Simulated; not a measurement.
in.yaml

```yaml
crystal:
  periodic: [false, false, false]
  atoms:
    - {symbol: Ge, position_ang: [0.000000, 0.000000, 0.000000]}
    - {symbol: B, position_ang: [0.000000, 0.000000, 1.977400]}
basis:
  gaussian: {orbitals: cc-pVDZ}
magnetization: {spin_polarized: false, initial_magnetization: 1}
hamiltonian: {xc: {name: r2SCAN}}
correlation: {method: bccd, electrons: all}
accuracy: high
```

```sh
$ dft run in.yaml --threads 1 --pin off --events-out ev --progress --plain --max-ram 2393MiB
```

The program prints:

```
783 factors; integrals over basis functions are off by at most 4.4e-9 eV
mean field evaluation 1: about -57186.3393 eV, gradient 1.3e1 eV
mean field evaluation 2: about -57186.3398 eV, gradient 1.3e1 eV
mean field evaluation 4: about -57184.7012 eV, gradient 1.6e1 eV
mean field evaluation 8: about -57187.1318 eV, gradient 2.6e-2 eV
mean field evaluation 16: about -57185.5764 eV, gradient 1.0e1 eV
mean field evaluation 32: about -57187.0756 eV, gradient 4.8e-2 eV
mean field evaluation 64: about -57187.0540 eV, gradient 2.8e0 eV
mean field evaluation 96: about -57186.6424 eV, gradient 7.0e0 eV
mean field evaluation 128: about -57186.4407 eV, gradient 5.3e0 eV
mean field -57187.13183334 eV, -2101.5883320449 hartree, gradient 8.9e-8 eV, S^2 0.750000; 10 other end points of the search recorded, 0 dependent functions left out
mean field evaluation 160: about -57138.8050 eV, gradient 1.1e-1 eV
...
cycle  26  -6.03538064 eV  change   -4.7e-8 eV  update   8.0e-8
cycle  27  -6.03538069 eV  change   -4.3e-8 eV  update   6.9e-8
cycle  28  -6.03538063 eV  change    5.7e-8 eV  update   6.1e-8
cycle  29  -6.03538031 eV  change    3.2e-7 eV  update   2.7e-7
cycle  30  -6.03538022 eV  change    9.3e-8 eV  update   1.4e-7
cycle  31  -6.03538012 eV  change    9.6e-8 eV  update   5.5e-8
cycle  32  -6.03538013 eV  change   -8.7e-9 eV  update   2.2e-8
cycle  33  -6.03538013 eV  change    3.9e-9 eV  update   1.4e-8
cycle  34  -6.03538013 eV  change    2.2e-9 eV  update   7.5e-9
cycle  35  -6.03538013 eV  change   -2.9e-9 eV  update   4.4e-9
WARN: the results are in doubt because among natural orbitals full CI differs from the method by -0.149 eV
Total energy: -57144.29033567 eV, -2100.0139360448 hartree
In doubt: among natural orbitals full CI differs from the method by -0.149 eV
```

Ran on 1 thread of Arm Neoverse V2, shared host: 47 s wall, 0.23 GiB peak host memory.
